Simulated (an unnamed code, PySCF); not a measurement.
Gas-phase reaction (SMILES): C=CC=C + 2 C (CH4) → 2 C=C (C2H4) [ethene] + CC (C2H6); bond separation energy.

Each molecule is optimised on its own at B3LYP-D3(BJ)/def2-TZVP (unnamed code), one conformer each, not searched for the lowest. Cores are frozen in the correlated levels unless marked. No spin-orbit coupling. No relativistic terms. CBS marks a two-point X^-3 extrapolation of the correlation energy; Hartree-Fock from the larger set. The bracket is a focal-point correction in the basis named. Unstable Hartree-Fock reference: C=CC=C. Thermal terms are rigid-rotor harmonic-oscillator values from B3LYP-D3(BJ) frequencies (PySCF) at 298.15 K and 1 atm. 1 Eh = 627.5095 kcal/mol.

| species | E, RI-MP2/CBS(cc-pVTZ,cc-pVQZ)+[CCSD(T)-MP2]/cc-pVTZ (unnamed code) (Eh) | E, B3LYP-D3(BJ)/def2-TZVPD (unnamed code + dftd3) (Eh) | H - E (Eh) | G - E (Eh) |
|---|---|---|---|---|
| C=CC=C | -155.77522 | -156.06915 | 0.09060 | 0.05923 |
| C (CH4) | -40.46125 | -40.53958 | 0.04840 | 0.02728 |
| C=C (C2H4) | -78.47961 | -78.62799 | 0.05494 | 0.03009 |
| CC (C2H6) | -79.71807 | -79.86964 | 0.07887 | 0.05302 |

Problem. Work out ΔE and ΔH, ΔG, ΔS and the equilibrium constant at 298.15 K at the first level, then ΔH at the second.

Solution. 
1. ΔE = [2×(-78.47961) + (-79.71807)] - [(-155.77522) + 2×(-40.46125)] = 0.02043 Eh = 12.8 kcal/mol at RI-MP2/CBS(cc-pVTZ,cc-pVQZ)+[CCSD(T)-MP2]/cc-pVTZ.
2. The terms H - E add up to 0.00135 Eh, so ΔH = (0.02043 + (0.00135))×627.5095 = 13.7 kcal/mol.
3. The terms G - E add up to -0.00059 Eh, so ΔG = 12.4 kcal/mol, and ΔS = (0.00135 - (-0.00059))×627509.5/298.15 = 4.1 cal/(mol K).
4. log10 K = -ΔG/(RT ln 10) = -9.1, with RT ln 10 = 1.3642 kcal/mol.
5. At B3LYP-D3(BJ)/def2-TZVPD the same steps give ΔE = 14.2 and ΔH = 15.1 kcal/mol, a shift of +1.4 from the first level.
6. Tabulated enthalpies of formation (C=CC=C 26.3 kcal/mol, G2/97 table; C (CH4) -17.8 kcal/mol, ATcT 1.112; C=C (C2H4) 12.6 kcal/mol, ATcT 1.112; CC (C2H6) -20.0 kcal/mol, ATcT 1.112) give ΔH = 14.5, so the errors are -0.8 and +0.6 kcal/mol; the tables hold anharmonic motion, scalar relativity, and any other conformers, which both levels lack, and core correlation, which the frozen-core level lacks. G2/97 and CRC values are older and not checked against later work.
